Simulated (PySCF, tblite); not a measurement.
# C₆H₅Cl₂F, a complex of two parts: infrared bands, NMR shifts, interaction energy and core binding energies, part 4 of 4

tblite 0.8.0 and PySCF 2.14.0. Atoms count from 0, parts from 1. The steps go on from the part before.

## 10. Interaction energy: minimum 2 of the search, PBE0-D3(BJ)/def2-SVPD

What the job is given:

```
{"job": {"kind": "inter", "xc": "PBE0", "basis": "def2-SVPD", "disp": "d3bj"}, "charge": 0, "multiplicity": 1, "parts": [{"atoms": "0-11", "charge": 0, "multiplicity": 1}, {"atoms": "12-13", "charge": 0, "multiplicity": 1}]}
Cl     2.994015     0.644161    -0.157658
C      1.289291     0.315127    -0.063778
C      0.399144     1.373890    -0.017192
C     -0.957528     1.105705     0.049013
C     -1.410848    -0.202515     0.068255
C     -0.507181    -1.250850     0.019621
C      0.852430    -0.998286    -0.046684
H      0.762132     2.388946    -0.036957
H     -1.660451     1.923837     0.082631
H     -2.469569    -0.404990     0.118504
H     -0.856992    -2.271606     0.033925
H      1.562489    -1.808901    -0.086367
Cl     3.273647     0.016849    -2.594356
F      3.421519    -0.428479    -4.266767
```

With the program's defaults for keys left out, this is: PBE0-D3(BJ)/def2-SVPD interaction energy, counterpoise and uncorrected, gas phase.

Standard output:

```text
part 1, own basis, geometry of the cluster
coarse grid: 11240 points
cycle   1  E = -691.0163147334  dE =  1.161e+00  |g| = 3.232e-01  |ddm| = 1.313e+01
cycle   2  E = -691.0046403064  dE =  1.167e-02  |g| = 3.981e-01  |ddm| = 2.659e+00
cycle   3  E = -691.0437281700  dE = -3.909e-02  |g| = 8.266e-02  |ddm| = 1.202e+00
cycle   4  E = -691.0454953215  dE = -1.767e-03  |g| = 3.192e-02  |ddm| = 4.477e-01
cycle   5  E = -691.0457592597  dE = -2.639e-04  |g| = 8.843e-03  |ddm| = 1.579e-01
cycle   6  E = -691.0457800131  dE = -2.075e-05  |g| = 1.073e-03  |ddm| = 4.216e-02
cycle   7  E = -691.0457802702  dE = -2.572e-07  |g| = 3.649e-04  |ddm| = 6.824e-03
final grid: 105856 points
cycle   8  E = -691.1256880040  dE = -2.443e-05  |g| = 6.330e-03  |ddm| = 2.112e-01
cycle   9  E = -691.1256839915  dE =  4.012e-06  |g| = 7.494e-03  |ddm| = 5.722e-02
cycle  10  E = -691.1256992700  dE = -1.528e-05  |g| = 7.797e-04  |ddm| = 3.336e-02
cycle  11  E = -691.1256994108  dE = -1.408e-07  |g| = 2.285e-04  |ddm| = 3.390e-03
cycle  12  E = -691.1256994223  dE = -1.151e-08  |g| = 8.960e-05  |ddm| = 1.074e-03
cycle  13  E = -691.1256994246  dE = -2.300e-09  |g| = 1.976e-05  |ddm| = 4.058e-04
cycle  14  E = -691.1256994247  dE = -9.209e-11  |g| = 7.641e-06  |ddm| = 8.588e-05
converged SCF energy = -691.1256994247

part 2, own basis, geometry of the cluster
coarse grid: 2712 points
cycle   1  E = -559.4148275629  dE =  2.778e-02  |g| = 3.095e-01  |ddm| = 1.408e+00
cycle   2  E = -559.3623809581  dE =  5.245e-02  |g| = 6.095e-01  |ddm| = 5.816e-01
cycle   3  E = -559.4337536349  dE = -7.137e-02  |g| = 5.944e-02  |ddm| = 3.981e-01
cycle   4  E = -559.4343893868  dE = -6.358e-04  |g| = 1.080e-02  |ddm| = 4.571e-02
cycle   5  E = -559.4344160465  dE = -2.666e-05  |g| = 1.714e-03  |ddm| = 1.010e-02
cycle   6  E = -559.4344168749  dE = -8.284e-07  |g| = 2.588e-04  |ddm| = 1.780e-03
final grid: 23352 points
cycle   7  E = -559.4906431688  dE = -2.631e-06  |g| = 1.691e-03  |ddm| = 5.952e-03
cycle   8  E = -559.4906416025  dE =  1.566e-06  |g| = 3.322e-03  |ddm| = 3.870e-03
cycle   9  E = -559.4906438545  dE = -2.252e-06  |g| = 3.318e-04  |ddm| = 2.226e-03
cycle  10  E = -559.4906438749  dE = -2.041e-08  |g| = 1.338e-05  |ddm| = 3.263e-04
cycle  11  E = -559.4906438750  dE = -8.595e-11  |g| = 5.478e-06  |ddm| = 2.630e-05
converged SCF energy = -559.4906438750

part 1, own basis, relaxed alone: E = -691.1257260784 (as before)

part 2, own basis, relaxed alone: E = -559.4938472032 (as before)

cluster
final grid: 129208 points
cycle   1  E = -1250.6223514849  dE = -3.081e-02  |g| = 1.031e-01  |ddm| = 4.666e+00
cycle   2  E = -1250.6208365618  dE =  1.515e-03  |g| = 1.413e-01  |ddm| = 1.390e+00
cycle   3  E = -1250.6250262310  dE = -4.190e-03  |g| = 4.022e-02  |ddm| = 4.468e-01
cycle   4  E = -1250.6253543850  dE = -3.282e-04  |g| = 5.137e-03  |ddm| = 9.297e-02
cycle   5  E = -1250.6253610189  dE = -6.634e-06  |g| = 2.842e-03  |ddm| = 3.920e-02
cycle   6  E = -1250.6253629123  dE = -1.893e-06  |g| = 1.040e-03  |ddm| = 1.601e-02
cycle   7  E = -1250.6253632043  dE = -2.919e-07  |g| = 2.484e-04  |ddm| = 5.093e-03
cycle   8  E = -1250.6253632210  dE = -1.675e-08  |g| = 6.772e-05  |ddm| = 1.153e-03
cycle   9  E = -1250.6253632222  dE = -1.141e-09  |g| = 2.156e-05  |ddm| = 3.538e-04
cycle  10  E = -1250.6253632223  dE = -1.160e-10  |g| = 7.902e-06  |ddm| = 1.070e-04
converged SCF energy = -1250.6253632223

part 1 in the basis of the cluster
final grid: 129208 points
cycle   1  E = -691.1270469054  dE = -1.347e-03  |g| = 2.815e-03  |ddm| = 5.442e+00
cycle   2  E = -691.1270498875  dE = -2.982e-06  |g| = 1.324e-03  |ddm| = 1.715e-01
cycle   3  E = -691.1270499601  dE = -7.263e-08  |g| = 1.240e-03  |ddm| = 2.259e-02
cycle   4  E = -691.1270503618  dE = -4.017e-07  |g| = 3.159e-04  |ddm| = 5.072e-03
cycle   5  E = -691.1270503879  dE = -2.610e-08  |g| = 5.503e-05  |ddm| = 1.062e-03
cycle   6  E = -691.1270503887  dE = -7.542e-10  |g| = 1.384e-05  |ddm| = 4.327e-04
converged SCF energy = -691.1270503887

part 2 in the basis of the cluster
final grid: 129208 points
cycle   1  E = -559.4919371191  dE = -1.292e-03  |g| = 2.101e-03  |ddm| = 1.399e+00
cycle   2  E = -559.4919376530  dE = -5.339e-07  |g| = 1.884e-03  |ddm| = 4.531e-02
cycle   3  E = -559.4919380310  dE = -3.779e-07  |g| = 1.254e-03  |ddm| = 2.704e-03
cycle   4  E = -559.4919383208  dE = -2.899e-07  |g| = 1.359e-04  |ddm| = 1.563e-03
cycle   5  E = -559.4919383253  dE = -4.445e-09  |g| = 1.499e-05  |ddm| = 1.823e-04
cycle   6  E = -559.4919383253  dE = -6.298e-11  |g| = 2.743e-06  |ddm| = 5.962e-05
converged SCF energy = -559.4919383253

Interaction energy (kcal/mol)
  counterpoise       -5.593
  uncorrected        -7.252
  dispersion part    -1.593
  deformation         2.029
  binding            -3.564

Decomposition of the uncorrected value (kcal/mol)
  electrostatic     -16.419
  Pauli              31.980
  orbital           -21.221
  dispersion         -1.593

Charge of each part in the cluster: 0.120 -0.120
```

It took 56 s on 1 thread of Arm Neoverse V1, shared host; peak memory 0.68 GiB.

Counterpoise interaction energy: -5.59 kcal/mol.

## 11. Nuclear shieldings: minimum 2 of the search, PBE0/pcSseg-1

Same as in step 10 but for these lines:

```diff
@@ -1,2 +1,2 @@
-{"job": {"kind": "inter", "xc": "PBE0", "basis": "def2-SVPD", "disp": "d3bj"}, "charge": 0, "multiplicity": 1, "parts": [{"atoms": "0-11", "charge": 0, "multiplicity": 1}, {"atoms": "12-13", "charge": 0, "multiplicity": 1}]}
+{"job": {"kind": "nmr", "xc": "PBE0", "basis": "pcSseg-1", "pop": false}, "charge": 0, "multiplicity": 1, "parts": [{"atoms": "0-11", "charge": 0, "multiplicity": 1}, {"atoms": "12-13", "charge": 0, "multiplicity": 1}]}
 Cl     2.994015     0.644161    -0.157658
```

Method: GIAO PBE0/pcSseg-1 NMR shielding, non-relativistic, gas phase.

Standard output:

```text
coarse grid: 13952 points
cycle   1  E = -1250.9192217865  dE =  1.378e+00  |g| = 5.658e-01  |ddm| = 3.842e+00
cycle   2  E = -1250.7554287065  dE =  1.638e-01  |g| = 1.095e+00  |ddm| = 1.262e+00
cycle   3  E = -1250.9881881429  dE = -2.328e-01  |g| = 1.098e-01  |ddm| = 8.060e-01
cycle   4  E = -1250.9903744500  dE = -2.186e-03  |g| = 5.383e-02  |ddm| = 1.345e-01
cycle   5  E = -1250.9909566153  dE = -5.822e-04  |g| = 1.314e-02  |ddm| = 5.088e-02
cycle   6  E = -1250.9909960916  dE = -3.948e-05  |g| = 4.083e-03  |ddm| = 1.727e-02
cycle   7  E = -1250.9909996319  dE = -3.540e-06  |g| = 1.681e-03  |ddm| = 5.792e-03
final grid: 129208 points
cycle   8  E = -1251.0467116328  dE = -3.475e-05  |g| = 7.773e-03  |ddm| = 4.507e-02
cycle   9  E = -1251.0467016319  dE =  1.000e-05  |g| = 9.699e-03  |ddm| = 2.104e-02
cycle  10  E = -1251.0467256742  dE = -2.404e-05  |g| = 1.981e-03  |ddm| = 1.279e-02
cycle  11  E = -1251.0467265816  dE = -9.074e-07  |g| = 5.313e-04  |ddm| = 2.260e-03
cycle  12  E = -1251.0467266535  dE = -7.189e-08  |g| = 1.137e-04  |ddm| = 6.043e-04
cycle  13  E = -1251.0467266561  dE = -2.596e-09  |g| = 5.950e-05  |ddm| = 1.482e-04
cycle  14  E = -1251.0467266566  dE = -5.698e-10  |g| = 1.409e-05  |ddm| = 3.835e-05
converged SCF energy = -1251.0467266566

GIAO shielding tensors (ppm)
atom      isotropic    diamagn.    paramagn.     s11        s22        s33       span
  0 Cl     682.994    1145.349    -462.355    523.504    596.383    929.096    405.593
  1 C       42.520     256.909    -214.390    -53.970     62.838    118.690    172.659
  2 C       51.698     248.600    -196.902    -46.748     41.348    160.493    207.241
  3 C       51.154     253.148    -201.993    -57.210     35.318    175.354    232.564
  4 C       52.307     252.683    -200.376    -58.172     33.703    181.391    239.562
  5 C       50.448     253.161    -202.713    -58.730     34.627    175.448    234.178
  6 C       50.573     248.795    -198.222    -47.737     37.793    161.662    209.398
  7 H       23.979      29.833      -5.854     19.822     23.006     29.108      9.286
  8 H       23.954      29.734      -5.779     20.467     24.571     26.826      6.359
  9 H       24.008      30.093      -6.085     20.795     24.647     26.581      5.786
 10 H       23.893      29.845      -5.951     20.458     24.282     26.939      6.481
 11 H       23.849      29.647      -5.797     20.004     22.663     28.880      8.876
 12 Cl    -315.009    1140.333   -1455.342  -1114.186   -956.087   1125.247   2239.432
 13 F      385.584     471.192     -85.608    317.967    347.521    491.264    173.297

== part 1 alone, relaxed ==
coarse grid: 11240 points
cycle   1  E = -691.2974009982  dE =  1.234e+00  |g| = 3.383e-01  |ddm| = 3.551e+00
cycle   2  E = -691.2860432001  dE =  1.136e-02  |g| = 4.128e-01  |ddm| = 7.819e-01
cycle   3  E = -691.3264493538  dE = -4.041e-02  |g| = 8.754e-02  |ddm| = 4.147e-01
cycle   4  E = -691.3284162990  dE = -1.967e-03  |g| = 3.159e-02  |ddm| = 1.313e-01
cycle   5  E = -691.3286632094  dE = -2.469e-04  |g| = 9.313e-03  |ddm| = 4.212e-02
cycle   6  E = -691.3286840336  dE = -2.082e-05  |g| = 1.324e-03  |ddm| = 1.121e-02
cycle   7  E = -691.3286843318  dE = -2.981e-07  |g| = 5.596e-04  |ddm| = 1.512e-03
final grid: 105856 points
cycle   8  E = -691.3689498878  dE = -2.728e-05  |g| = 6.983e-03  |ddm| = 4.254e-02
cycle   9  E = -691.3689465775  dE =  3.310e-06  |g| = 7.724e-03  |ddm| = 1.738e-02
cycle  10  E = -691.3689622237  dE = -1.565e-05  |g| = 9.121e-04  |ddm| = 9.661e-03
cycle  11  E = -691.3689623685  dE = -1.448e-07  |g| = 2.441e-04  |ddm| = 1.136e-03
cycle  12  E = -691.3689623808  dE = -1.230e-08  |g| = 8.920e-05  |ddm| = 2.856e-04
cycle  13  E = -691.3689623829  dE = -2.133e-09  |g| = 2.160e-05  |ddm| = 1.197e-04
cycle  14  E = -691.3689623830  dE = -1.068e-10  |g| = 7.980e-06  |ddm| = 2.612e-05
converged SCF energy = -691.3689623830

GIAO shielding tensors (ppm)
atom      isotropic    diamagn.    paramagn.     s11        s22        s33       span
  0 Cl     711.294    1145.725    -434.431    548.139    579.650   1006.094    457.955
  1 C       40.770     254.918    -214.149    -58.848     55.361    125.796    184.644
  2 C       52.007     249.308    -197.301    -47.434     44.313    159.142    206.576
  3 C       51.770     253.515    -201.745    -57.726     37.837    175.198    232.925
  4 C       55.361     252.851    -197.489    -54.097     39.394    180.788    234.885
  5 C       51.734     253.540    -201.806    -57.877     37.918    175.162    233.038
  6 C       52.037     249.311    -197.273    -47.403     44.324    159.191    206.594
  7 H       24.093      30.295      -6.202     19.896     23.417     28.968      9.072
  8 H       24.113      30.154      -6.041     20.739     24.630     26.970      6.231
  9 H       24.243      30.398      -6.155     21.092     24.848     26.790      5.698
 10 H       24.112      30.162      -6.050     20.739     24.623     26.972      6.233
 11 H       24.098      30.300      -6.202     19.897     23.430     28.967      9.070

== part 2 alone, relaxed ==
coarse grid: 2712 points
cycle   1  E = -559.6423508460  dE =  8.501e-02  |g| = 3.356e-01  |ddm| = 1.313e+00
cycle   2  E = -559.6074659507  dE =  3.488e-02  |g| = 5.663e-01  |ddm| = 4.569e-01
cycle   3  E = -559.6610118448  dE = -5.355e-02  |g| = 5.854e-02  |ddm| = 3.102e-01
cycle   4  E = -559.6615879938  dE = -5.761e-04  |g| = 1.068e-02  |ddm| = 3.682e-02
cycle   5  E = -559.6616108778  dE = -2.288e-05  |g| = 1.644e-03  |ddm| = 8.571e-03
cycle   6  E = -559.6616113660  dE = -4.883e-07  |g| = 1.538e-04  |ddm| = 1.449e-03
final grid: 23352 points
cycle   7  E = -559.6774579123  dE = -8.660e-06  |g| = 2.577e-03  |ddm| = 4.712e-03
cycle   8  E = -559.6774574201  dE =  4.922e-07  |g| = 2.597e-03  |ddm| = 3.067e-03
cycle   9  E = -559.6774583472  dE = -9.271e-07  |g| = 1.139e-03  |ddm| = 2.022e-03
cycle  10  E = -559.6774585501  dE = -2.028e-07  |g| = 5.079e-05  |ddm| = 5.119e-04
cycle  11  E = -559.6774585506  dE = -5.001e-10  |g| = 1.177e-05  |ddm| = 6.079e-05
converged SCF energy = -559.6774585506

GIAO shielding tensors (ppm)
atom      isotropic    diamagn.    paramagn.     s11        s22        s33       span
  0 Cl    -693.404    1140.959   -1834.363  -1616.632  -1616.630   1153.051   2769.683
  1 F      615.465     468.906     146.558    492.111    677.141    677.142    185.032
```

Run time: 50 s. Hardware: 1 thread of Arm Neoverse V1, shared host; peak memory 0.93 GiB.

In short: δ C1 144.4, C5 136.5, C6 136.4, C3 135.8, H11 7.87, H10 7.82 ppm.

## 12. Side by side

Energies in kcal/mol, with wall time:

```
                                           run  counterpoise  BSSE  electrostatic  Pauli  orbital  dispersion     time
                         PBE0-D3(BJ)/def2-SVPD         -5.82  1.90         -12.95  24.89   -17.34       -2.31     72 s
                        TPSS-D3(BJ)/6-311++G**         -7.09  1.26         -13.65  27.87   -19.34       -3.23  2.4 min
                                SCAN/6-31++G**         -6.98  0.79         -12.89  23.70   -18.58           –    2 min
minimum 2 of the search, PBE0-D3(BJ)/def2-SVPD         -5.59  1.66         -16.42  31.98   -21.22       -1.59     56 s
```

## 13. Results

What follows sums up all 4 parts.

```
                                                    quantity                                               value
                                   binding energy (GFN2-xTB)                                      -4.21 kcal/mol
                   strongest single infrared mode (GFN2-xTB)                                            571 cm⁻¹
                 $^{13}$C shifts against TMS (PBE0/pcSseg-1)        152.0, 139.4, 137.1, 136.5, 132.8, 127.8 ppm
                  $^{1}$H shifts against TMS (PBE0/pcSseg-1)                    7.83, 7.79, 7.65, 7.51, 7.09 ppm
                $^{35}$Cl shifts against HCl (PBE0/pcSseg-1)                                       1291, 263 ppm
               $^{19}$F shifts against CFCl3 (PBE0/pcSseg-1)                                          -233.1 ppm
                             largest proton shift on binding                                       H7, -0.53 ppm
    interaction energy, counterpoise (PBE0-D3(BJ)/def2-SVPD)                                      -5.82 kcal/mol
                                         superposition error                                       1.90 kcal/mol
                           binding energy (with deformation)                                      -4.36 kcal/mol
             ΔG of binding, 298 K, 1 atm (xTB thermal terms)                                       +5.2 kcal/mol
C1s binding energies, SCAN/pcX-2 (standing for 2 of 6 atoms)                             C1 292.24, C2 291.06 eV
 range of the interaction energy over the runs of this table                             -7.09 to -5.59 kcal/mol
                                                        runs  10, of which 0 failed and 1 ended on unsound input
```

**Reading.** At its xTB geometry the search ends with the contact C2···Cl12 (inside the van der Waals sum, 2.59 Å); 4 starts can't prove it the lowest minimum. No mode is imaginary at GFN2-xTB; the softest lies at 23 cm⁻¹. At PBE0/pcSseg-1: Shielding is most anisotropic at Cl12 (span 2386 ppm, paramagnetic term -1482 ppm). NICS(1)zz of -29 ppm above the planar ring from C1 marks a diatropic (aromatic) ring current. On binding (GIAO PBE0/pcSseg-1 NMR shielding, non-relativistic, gas phase), H7 moves most among the protons, 0.53 ppm upfield. With harmonic xTB thermal terms the free energy of binding in the gas phase is about +5.2 kcal/mol; soft modes make that rough. The geometry is that of tight binding, not a minimum at this level, so the binding values are rough. A part with a negative deformation was relaxed at another level. The C1s levels kept as sound span 1.18 eV, from C2 (carbon bonded to 2 C, H) up to C1 (carbon bonded to 2 C, Cl). Only 2 of the 6 C atoms are covered by sound results. The interaction energy runs from -7.09 (TPSS-D3(BJ)/6-311++G**) to -5.59 kcal/mol (minimum 2 of the search, PBE0-D3(BJ)/def2-SVPD). Some runs hold a dispersion term and some don't.
